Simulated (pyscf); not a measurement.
**Addition across a multiple bond or ene-type step: H₂Si=S + HCl -> HS–SiH₂–Cl**

Gas phase, singlet surface, charge 0. Bonds broken: Cl5–H6. Bonds formed: S1–H6, Si2–Cl5. Structures and frequencies: ωB97X-D3(BJ)/def2-SVP in PySCF. Correlated levels are frozen-core, on RHF or UHF. ΔMP2 is the change of the MP2 total energy from the triple- to the quadruple-zeta basis.

Transition state (Å):

```xyz
6

S     -0.0869     1.0953     1.5670
Si     0.3016     0.8520    -0.3720
H      1.6632     0.9257    -0.9610
H     -0.7115     1.0072    -1.4470
Cl     0.1698    -1.6022    -0.1391
H     -0.0403    -0.8604     1.0124
```

One imaginary mode, 460i cm⁻¹; descent along it reached the two sides named, in the forms told below.

| bond | change | reactant side (Å) | saddle | product side |
|---|---|---|---|---|
| Cl5–H6 | breaks | 1.291 | 1.386 | 3.5 |
| S1–H6 | forms | 3.0 | 2.033 | 1.348 |
| Si2–Cl5 | forms | 2.9 | 2.469 | 2.065 |

Electronic energies relative to the separated reactants (kcal/mol):

```tsv
level	barrier	reaction energy	reverse barrier
ωB97X-D3(BJ)/def2-TZVP	-4.2	-55.9	51.7
PBE/def2-TZVP	-5.3	-48.9	43.5
r²SCAN/def2-TZVP	-5.0	-52.1	47.0
B3LYP-D3(BJ)/def2-TZVP	-2.2	-50.3	48.1
PBE0-D3(BJ)/def2-TZVP	-5.8	-53.4	47.6
M06-2X/def2-TZVP	-2.7	-52.5	49.8
ωB97M-D3(BJ)/def2-TZVP	-2.2	-51.7	49.6
HF/def2-TZVP	9.7	-50.6	60.3
MP2/def2-QZVPP	-3.3	-51.7	48.5
CCSD/def2-TZVPP	2.5	-49.8	52.3
CCSD(T)/def2-TZVPP	0.8	-49.2	50.0
CCSD(T)/def2-TZVPP + ΔMP2(QZVPP)	-0.2	-50.0	49.8
```

With CCSD(T)/def2-TZVPP + ΔMP2(QZVPP) energies and thermal terms (ideal gas, 1 atm, RRHO with modes under 100 cm⁻¹ raised to 100, one conformer, R ln 2 for rigid chiral ones), in kcal/mol:

| T (K) | ΔH‡ | ΔG‡ | ΔH | ΔG |
|---|---|---|---|---|
| 298 | -0.8 | 8.9 | -48.1 | -39.3 |
| 600 | -0.9 | 18.8 | -47.8 | -30.4 |
| 900 | -0.5 | 28.6 | -47.1 | -21.9 |
| 1200 | -0.1 | 38.2 | -46.3 | -13.6 |

On the reactant side the descent ends in a complex, 6.9 kcal/mol under the separated species and 2.7 kcal/mol under the saddle at ωB97X-D3(BJ)/def2-TZVP. At ωB97X-D3(BJ), PBE, r²SCAN, B3LYP-D3(BJ), PBE0-D3(BJ), M06-2X, ωB97M-D3(BJ), MP2 and, by only 0.2 kcal/mol, CCSD(T) + ΔMP2 the saddle lies under the separated reactants (at HF, CCSD and CCSD(T)/def2-TZVPP it lies above them), which points to a path from their complex (located at ωB97X-D3(BJ) alone). One saddle was located; it need not be the lowest between these sides. The CCSD(T) − MP2 part came from the unnamed code, without density fitting, on the same reference.
